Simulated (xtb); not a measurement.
xtb input (GFN1-xTB):

```bash
xtb mol.xyz --gfn 1 --sp --chrg 0 --uhf 2
```
mol.xyz:
```
3

S     -1.44360812     0.15959318    -0.05222813
C     -0.01962071    -0.51747284     0.34082861
S      1.45096589     0.03445914    -0.07558259
```

End of the output:

```
         :::::::::::::::::::::::::::::::::::::::::::::::::::::
         ::                     SUMMARY                     ::
         :::::::::::::::::::::::::::::::::::::::::::::::::::::
         :: total energy              -9.340560022645 Eh    ::
         :: gradient norm              0.001534269304 Eh/a0 ::
         :: HOMO-LUMO gap              1.152542665282 eV    ::
         ::.................................................::
         :: SCC energy                -9.394478665493 Eh    ::
         :: -> electrostatic           0.002114063936 Eh    ::
         :: repulsion energy           0.054892462805 Eh    ::
         :: dispersion energy         -0.000973819956 Eh    ::
         :: halogen bond corr.         0.000000000000 Eh    ::
         :: add. restraining           0.000000000000 Eh    ::
         :: total charge               0.000000000000 e     ::
         :::::::::::::::::::::::::::::::::::::::::::::::::::::

           -------------------------------------------------
          |                Property Printout                |
           -------------------------------------------------

    * Orbital Energies and Occupations

         #    Occupation            Energy/Eh            Energy/eV
      -------------------------------------------------------------
         1        2.0000           -0.8866971             -24.1283
         2        2.0000           -0.8845409             -24.0696
         3        2.0000           -0.6045884             -16.4517
         4        2.0000           -0.5253530             -14.2956
         5        2.0000           -0.5055952             -13.7579
         6        2.0000           -0.5019521             -13.6588
         7        1.9990           -0.4332419             -11.7891
         8        1.0010           -0.4200752             -11.4308
         9        1.0000           -0.3477163              -9.4618 (HOMO)
        10                         -0.3053612              -8.3093 (LUMO)
        11                         -0.1613289              -4.3900
        12                         -0.1363600              -3.7105
        13                         -0.0581473              -1.5823
        14                         -0.0580915              -1.5807
        15                         -0.0558347              -1.5193
        16                         -0.0553088              -1.5050
Note: The following floating-point exceptions are signalling: IEEE_DENORMAL
normal termination of xtb
        17                         -0.0508299              -1.3832
        18                         -0.0419739              -1.1422
        19                         -0.0088897              -0.2419
        20                          0.0321467               0.8748
       ...                                ...                  ...
        22                          0.5206820              14.1685
      -------------------------------------------------------------
                  HL-Gap            0.0423552 Eh            1.1525 eV
             Fermi-level           -0.3765987 Eh          -10.2478 eV

  Mulliken/CM5 charges         n(s)   n(p)   n(d)
     1S    -0.05087 -0.06877   1.932  4.092  0.027
     2C     0.10174  0.13754   1.243  2.655  0.000
     3S    -0.05087 -0.06877   1.932  4.092  0.027

Wiberg/Mayer (AO) data.
largest (>0.10) Wiberg bond orders for each atom

 ---------------------------------------------------------------------------
     #   Z sym  total        # sym  WBO       # sym  WBO       # sym  WBO
 ---------------------------------------------------------------------------
     1  16 S    2.136 --     2 C    1.705     3 S    0.431
     2   6 C    3.411 --     1 S    1.705     3 S    1.705
     3  16 S    2.136 --     2 C    1.705     1 S    0.431
 ---------------------------------------------------------------------------

Topologies differ in total number of bonds
Writing topology from bond orders to xtbtopo.mol

 dipole moment from electron density (au)
     X       Y       Z
   0.0035   0.0922  -0.0607  total (Debye):    0.281

           -------------------------------------------------
          | TOTAL ENERGY               -9.340560022645 Eh   |
          | GRADIENT NORM               0.001534269304 Eh/α |
          | HOMO-LUMO GAP               1.152542665282 eV   |
           -------------------------------------------------

------------------------------------------------------------------------
------------------------------------------------------------------------
 total:
 SCF:
```
